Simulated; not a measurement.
# Lattice constants (Å) in related cells

A. CsPbBr3 (cubic perovskite, Pm-3m)
B. CsSnBr3 (cubic perovskite, Pm-3m)

Plane-wave PAW calculations with the program, its default PAW set. Each column's cells are at rest at that level. Cells are local rest points, mostly with their start's symmetry. Distinct lengths of the conventional cell; for sheets those of the run's cell.

| system | PBE |
|---|---|
| A | 6.002 |
| B | 5.895 |

With PBE the first length of A exceeds that of B by 0.107 Å.
